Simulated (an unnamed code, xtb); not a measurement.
This singlet lies 0.40 eV below the relaxed triplet at the level frozen-core CCSD(T)/cc-pVTZ // B3LYP-D3(BJ)/def2-TZVP (unnamed code); Hartree–Fock at the same geometries gives the other order, MP2 the same one.

Calculation: GFN2-xTB (xtb).

```
xtb start.xyz --ohess tight --gfn 2 --chrg 0 --uhf 0 --iterations 400

# start.xyz
6

C     -0.495948     0.007796    -0.001631
C      0.751099    -0.851764     0.090846
Cl     2.194287     0.199369    -0.029165
H     -1.220384    -0.494594    -0.683782
H     -0.945008     0.125239     1.014467
H     -0.284047     1.013954    -0.390736
```

Output:

```
[...]
          :  -> wf. convergence          0.1000000E-03 e    :
          :  Broyden damping             0.4000000          :
          :  net charge                          0          :
          :  unpaired electrons                  0          :
          ...................................................

 iter      E             dE          RMSdq      gap      omega  full diag
   1    -10.3221380 -0.103221E+02  0.214E-04    1.70       0.0  T
   2    -10.3221380 -0.298215E-10  0.159E-04    1.70     256.4  T
   3    -10.3221380 -0.198330E-10  0.127E-04    1.70     320.9  T

   *** convergence criteria satisfied after 3 iterations ***

         #    Occupation            Energy/Eh            Energy/eV
      -------------------------------------------------------------
         1        2.0000           -1.0669189             -29.0323
       ...           ...                  ...                  ...
         3        2.0000           -0.5707900             -15.5320
         4        2.0000           -0.5108375             -13.9006
         5        2.0000           -0.5047841             -13.7359
         6        2.0000           -0.4916347             -13.3781
         7        2.0000           -0.4577584             -12.4562
         8        2.0000           -0.4415000             -12.0138
         9        2.0000           -0.3714420             -10.1075 (HOMO)
        10                         -0.3090625              -8.4100 (LUMO)
        11                         -0.1111855              -3.0255
        12                          0.0023716               0.0645
        13                          0.0031664               0.0862
        14                          0.0038125               0.1037
       ...                                ...                  ...
        20                          0.2932054               7.9785
      -------------------------------------------------------------
                  HL-Gap            0.0623795 Eh            1.6974 eV
             Fermi-level           -0.3402523 Eh           -9.2587 eV


         :::::::::::::::::::::::::::::::::::::::::::::::::::::
         ::                     SUMMARY                     ::
         :::::::::::::::::::::::::::::::::::::::::::::::::::::
         :: total energy             -10.244239585345 Eh    ::
         :: gradient norm              0.000263868707 Eh/a0 ::
         :: HOMO-LUMO gap              1.697433395358 eV    ::
         ::.................................................::
         :: SCC energy               -10.322137900213 Eh    ::
         :: -> isotropic ES           -0.001960792450 Eh    ::
         :: -> anisotropic ES         -0.001216125695 Eh    ::
         :: -> anisotropic XC          0.004666920235 Eh    ::
         :: -> dispersion             -0.002328579649 Eh    ::
         :: repulsion energy           0.077898314868 Eh    ::
         :: add. restraining           0.000000000000 Eh    ::
         :: total charge              -0.000000000000 e     ::
         :::::::::::::::::::::::::::::::::::::::::::::::::::::

           -------------------------------------------------
          |                Numerical Hessian                |
           -------------------------------------------------
step length          :   0.00500
SCC accuracy         :   0.30000
Hessian scale factor :   1.00000
frozen atoms in %    :   0.00000    0
RMS gradient         :   0.00026
estimated CPU  time      0.00 min
estimated wall time      0.00 min

writing file <hessian>.

 projected vibrational frequencies (cm⁻¹)
eigval :       -0.00    -0.00    -0.00     0.00     0.00     0.00
eigval :       96.53   390.37   754.49   824.36  1006.91  1128.73
eigval :     1329.29  1410.18  1439.53  2963.65  2970.53  2993.92
           -------------------------------------------------
          |                Property Printout                |
           -------------------------------------------------

    * Orbital Energies and Occupations

         #    Occupation            Energy/Eh            Energy/eV
      -------------------------------------------------------------
         1        2.0000           -1.0669190             -29.0323
         2        2.0000           -0.6293812             -17.1263
         3        2.0000           -0.5707909             -15.5320
         4        2.0000           -0.5108383             -13.9006
         5        2.0000           -0.5047848             -13.7359
         6        2.0000           -0.4916353             -13.3781
         7        2.0000           -0.4577587             -12.4562
         8        2.0000           -0.4415005             -12.0138
         9        2.0000           -0.3714432             -10.1075 (HOMO)
        10                         -0.3090640              -8.4101 (LUMO)
        11                         -0.1111871              -3.0256
        12                          0.0023715               0.0645
        13                          0.0031663               0.0862
        14                          0.0038124               0.1037
        15                          0.0165031               0.4491
        16                          0.1555933               4.2339
        17                          0.1600266               4.3545
        18                          0.1890052               5.1431
        19                          0.2171352               5.9086
        20                          0.2932048               7.9785
      -------------------------------------------------------------
                  HL-Gap            0.0623793 Eh            1.6974 eV
             Fermi-level           -0.3402536 Eh           -9.2588 eV

     #   Z          covCN         q      C6AA      α(0)
     1   6 C        3.819    -0.098    22.344     6.727
     2   6 C        1.871    -0.069    33.017     9.281
     3  17 Cl       0.960    -0.049   100.698    15.352
     4   1 H        0.924     0.087     1.904     2.158
     5   1 H        0.924     0.088     1.900     2.155
     6   1 H        0.924     0.041     2.441     2.443

 Mol. C6AA /au·bohr⁶  :        615.388760
 Mol. C8AA /au·bohr⁸  :      18511.153970
 Mol. α(0) /au        :         38.116551

Wiberg/Mayer (AO) data.
largest (>0.10) Wiberg bond orders for each atom

 ---------------------------------------------------------------------------
     #   Z sym  total        # sym  WBO       # sym  WBO       # sym  WBO
 ---------------------------------------------------------------------------
     1   6 C    3.995 --     2 C    1.147     6 H    0.977     4 H    0.923
                             5 H    0.922
     2   6 C    2.626 --     3 Cl   1.376     1 C    1.147
     3  17 Cl   1.451 --     2 C    1.376
     4   1 H    0.992 --     1 C    0.923
     5   1 H    0.992 --     1 C    0.922
     6   1 H    0.998 --     1 C    0.977
 ---------------------------------------------------------------------------

Topologies differ in total number of bonds
Writing topology from bond orders to xtbtopo.mol

molecular dipole:
                 x           y           z       tot (Debye)
 q only:       -0.588       0.086       0.001
   full:       -0.487       0.590      -0.171       1.993
molecular quadrupole (traceless):
                xx          xy          yy          xz          yz          zz
 q only:       -0.599       0.336       0.054      -0.056       0.164       0.545
  q+dip:        1.093       1.361      -1.721      -0.465       0.794       0.628
   full:        1.008       1.729      -2.434      -0.538       1.338       1.426

           -------------------------------------------------
          |                Geometry Summary                 |
           -------------------------------------------------

      molecular mass/u    :       62.4982316
   center of mass at/Å    :        1.2410524      -0.0766749      -0.0348112
  moments of inertia/u·Å² :        0.9875836E+01   0.8342213E+02   0.9026019E+02
rotational constants/cm⁻¹ :        0.1706957E+01   0.2020763E+00   0.1867671E+00

 * 4 selected distances

     #   Z          #   Z                                           value/Å
     2   6 C        3  17 Cl                                      1.6707773 (max)
     1   6 C        4   1 H                                       1.0922391
     1   6 C        5   1 H                                       1.0922150
     1   6 C        6   1 H                                       1.0918672 (min)

 * 2 distinct bonds (by element types)

   Z      Z             #   av. dist./Å        max./Å        min./Å
   1 H    6 C           3     1.0921071     1.0922391     1.0918672
   6 C   17 Cl          1     1.6707773     1.6707773     1.6707773

           -------------------------------------------------
          |               Frequency Printout                |
           -------------------------------------------------
 projected vibrational frequencies (cm⁻¹)
eigval :       -0.00    -0.00    -0.00     0.00     0.00     0.00
eigval :       96.53   390.37   754.49   824.36  1006.91  1128.73
eigval :     1329.29  1410.18  1439.53  2963.65  2970.53  2993.92
 reduced masses (amu)
   1: 16.40   2: 18.59   3: 29.71   4: 25.04   5: 21.85   6:  8.92   7:  3.50   8: 15.41
   9: 15.51  10:  3.72  11:  8.44  12:  8.76  13:  2.79  14:  1.74  15:  1.98  16:  1.63
  17:  1.90  18:  1.59
 IR intensities (km·mol⁻¹)
   1:  0.62   2:  0.04   3:  0.52   4:  1.11   5:  0.30   6: 12.17   7: 19.19   8:  2.19
   9: 16.54  10:  4.25  11:137.02  12: 41.08  13: 48.98  14:  8.61  15: 16.50  16: 30.69
  17:  0.20  18:  3.81
 Raman intensities (Ä⁴*amu⁻¹)
   1:  0.00   2:  0.00   3:  0.00   4:  0.00   5:  0.00   6:  0.00   7:  0.00   8:  0.00
Molecule has the following symmetry elements: (sigma)
It seems to be the Cs point group
   9:  0.00  10:  0.00  11:  0.00  12:  0.00  13:  0.00  14:  0.00  15:  0.00  16:  0.00
  17:  0.00  18:  0.00
 output can be read by thermo (or use thermo option).
 writing <g98.out> molden fake output.
 recommended (thermochemical) frequency scaling factor: 1.0
           -------------------------------------------------
          |             Thermodynamic Functions             |
           -------------------------------------------------

cs  symmetry found (for desy threshold:  0.10E+00) used in thermo

          ...................................................
          :                      SETUP                      :
          :.................................................:
          :  # frequencies                          12      :
          :  # imaginary freq.                       0      :
          :  linear?                             false      :
          :  only rotor calc.                    false      :
          :  symmetry                               cs      :
          :  rotational number                       1      :
          :  scaling factor                  1.0000000      :
          :  rotor cutoff                   50.0000000 cm⁻¹ :
          :  imag. cutoff                  -20.0000000 cm⁻¹ :
          :.................................................:

    mode    ω/cm⁻¹     T·S(HO)/kcal·mol⁻¹    T·S(FR)/kcal·mol⁻¹   T·S(vib)
   ------------------------------------------------------------------------
       1     96.53    -1.05043 ( 93.29%)    -0.86082 (  6.71%)    -1.03770
   ------------------------------------------------------------------------

   temp. (K)  partition function   enthalpy   heat capacity  entropy
                                   cal/mol     cal/K/mol   cal/K/mol   J/K/mol
 298.15  VIB   3.37                  819.493      5.674      5.119
         ROT  0.208E+05              888.752      2.981     22.743
         INT  0.701E+05             1708.246      8.655     27.861
         TR   0.478E+27             1481.254      4.968     38.300
         TOT                        3189.4995    13.6229    66.1608   276.8167

       T/K    H(0)-H(T)+PV         H(T)/Eh          T*S/Eh         G(T)/Eh
   ------------------------------------------------------------------------
    298.15    0.508279E-02    0.445144E-01    0.314351E-01    0.130793E-01
   ------------------------------------------------------------------------

         :::::::::::::::::::::::::::::::::::::::::::::::::::::
         ::                  THERMODYNAMIC                  ::
         :::::::::::::::::::::::::::::::::::::::::::::::::::::
         :: total free energy         -10.231160268932 Eh   ::
         ::.................................................::
         :: total energy              -10.244239585392 Eh   ::
         :: zero point energy           0.039431647260 Eh   ::
         :: G(RRHO) w/o ZPVE           -0.026352330800 Eh   ::
         :: G(RRHO) contrib.            0.013079316460 Eh   ::
         :::::::::::::::::::::::::::::::::::::::::::::::::::::

optimized geometry written to: xtbopt.xyz

           -------------------------------------------------
          | TOTAL ENERGY              -10.244239585392 Eh   |
          | TOTAL ENTHALPY            -10.199725147203 Eh   |
          | TOTAL FREE ENERGY         -10.231160268932 Eh   |
          | GRADIENT NORM               0.000264491115 Eh/α |
          | HOMO-LUMO GAP               1.697426781615 eV   |
           -------------------------------------------------

------------------------------------------------------------------------
```

Cost: roughly 0.14 core-seconds.
